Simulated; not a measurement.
Compounds of B with 3 ligands, in which F is traded for OCH3. Quantity: electronic atomisation energy to ground-state atoms, in kcal/mol. Each molecule is optimised on its own at B3LYP-D3(BJ)/def2-TZVP, one conformer each, not searched for the lowest. Valence correlation only, unless marked. UHF or UKS for open shells. Spin-orbit coupling is left out. No relativistic terms. CBS(X,Y): correlation extrapolated as X^-3; Hartree-Fock from the larger set. [CCSD(T)-MP2]/basis is that difference in the basis named. The first level has limits of its own: it lacks core correlation, which all-electron functionals hold.

| n(OCH3) | species (SMILES) | RI-MP2/CBS(cc-pVTZ,cc-pVQZ)+[CCSD(T)-MP2]/cc-pVDZ | PBE/def2-TZVPD | wB97X-V/def2-TZVPD |
|---|---|---|---|---|
| 0 | FB(F)F | 470.2 | 480.0 | 465.5 |
| 1 | COB(F)F | ? | ? | ? |
| 2 | COB(F)OC | 1210.2 | 1229.1 | 1206.5 |
| 3 | COB(OC)OC | 1581.5 | 1603.2 | 1577.4 |

Q: Fit a straight line through the known rows at each level by least squares, predict the withheld row (n(OCH3) = 1), and compare with the run.

A: 
- The known rows have mean n(OCH3) = 1.66667 and Σ(n(OCH3) - mean)² = 4.6667.
- RI-MP2/CBS(cc-pVTZ,cc-pVQZ)+[CCSD(T)-MP2]/cc-pVDZ: mean 1087.300, Σ(n(OCH3) - mean)(y - mean) = 1728.400, slope 370.369 kcal/mol a step; the line gives 1087.300 + (370.369)×(1 - 1.66667) = 840.4; the run gives 841.6, +1.2 from the line, whose largest residual on the known rows is 0.6.
- PBE/def2-TZVPD: mean 1104.100, Σ(n(OCH3) - mean)(y - mean) = 1747.300, slope 374.419 kcal/mol a step; the line gives 1104.100 + (374.419)×(1 - 1.66667) = 854.5; the run gives 856.1, +1.6 from the line, whose largest residual on the known rows is 0.2.
- wB97X-V/def2-TZVPD: mean 1083.133, Σ(n(OCH3) - mean)(y - mean) = 1729.533, slope 370.612 kcal/mol a step; the line gives 1083.133 + (370.612)×(1 - 1.66667) = 836.1; the run gives 837.5, +1.4 from the line, whose largest residual on the known rows is 0.2.
- PBE minus the first level along the series: +9.8, +14.5, +18.9, +21.7 kcal/mol.
